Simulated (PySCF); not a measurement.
This PySCF input asks for the NMR shieldings of `C(CC)CN`, C$_{4}$H$_{11}$N; the geometry comes from GFN2-xTB.

```python
import basis_set_exchange as bse
import numpy as np
from pyscf import gto, dft
from pyscf.prop import nmr

atoms = """
C     2.223504    0.125274   -0.018889
C     0.785880    0.132063    0.486142
C    -0.174063   -0.482250   -0.530944
C    -1.623444   -0.548024   -0.023500
N    -2.273937    0.730919    0.192998
H     2.306616    0.694412   -0.942727
H     2.554084   -0.892595   -0.215068
H     2.890056    0.567682    0.717878
H     0.490591    1.163004    0.698376
H     0.725473   -0.430655    1.421044
H     0.155943   -1.496045   -0.767259
H    -0.144300    0.100462   -1.456374
H    -2.229573   -1.098279   -0.749560
H    -1.652979   -1.095407    0.922779
H    -1.789790    1.256275    0.912759
H    -2.251659    1.282110   -0.659066
"""
names = dict.fromkeys(["C", "N", "H"], "pcSseg-1")
basis = {el: gto.basis.parse(bse.get_basis(n, elements=[el], fmt="nwchem")) for el, n in names.items()}
mol = gto.M(atom=atoms, basis=basis, charge=0, verbose=0)
mf = dft.RKS(mol, xc="PBE0")
mf.grids.level = 2
mf.grids.alignment = dft.numint.BLKSIZE   # the property module wants whole blocks of grid points
mf.conv_tol = 1e-9
mf.kernel()

calc = nmr.RKS(mf)   # GIAO
C = mf.mo_coeff
Co = C[:, mf.mo_occ > 0]
resp = mf.gen_response(singlet=True, hermi=2)
def vind(x):   # induced exchange potential for any number of trial vectors
    d = np.einsum("pi,xij,qj->xpq", C, 2 * x.reshape(-1, C.shape[1], Co.shape[1]), Co, optimize=True)
    return np.einsum("xpq,pi,qj->xij", resp(d - d.transpose(0, 2, 1)), C, Co, optimize=True).ravel()
mo1, _ = nmr.rhf.solve_mo1(calc, with_cphf=vind)
sigma = calc.kernel(mo1)
for i, s in enumerate(sigma):   # ppm
    print("%2d %-2s %9.2f" % (i, mol.atom_pure_symbol(i), np.trace(s) / 3))
```

Question: Give the expected output.

Answer: 
```
 0 C     169.64
 1 C     163.01
 2 C     143.42
 3 C     138.50
 4 N     231.01
 5 H      30.83
 6 H      30.72
 7 H      30.38
 8 H      30.10
 9 H      30.79
10 H      30.38
11 H      30.74
12 H      28.62
13 H      29.21
14 H      30.71
15 H      31.80
```

These numbers come from an equivalent density-fitted implementation of the same equations, which agrees with the script to about 0.01 ppm for H and up to a few tenths of a ppm for heavy atoms, so last digits may differ.

Question: Turn these shieldings into chemical shifts. Referencing at the same level of theory: $^{13}$C (σref 186.93) and $^{1}$H (σref 31.72) against TMS; $^{15}$N (σref 267.73) against NH3.

Answer: Averaging equivalent atoms: C 3: 48.4; C 2: 43.5; C 1: 23.9; C 0: 17.3; N 4: 36.7; H 12/13: 2.80; H 8/9: 1.27; H 10/11: 1.15; H 5/6/7: 1.07; H 14/15: 0.46 ppm. Experimental scales use liquid or dissolved standards, which lie at an offset from isolated NH3 (liquid NH3: subtract about 20 ppm).

Size and cost of the density-fitted run: 140 basis functions, 12 s wall time on 1 thread of an Arm Neoverse V1, shared host.
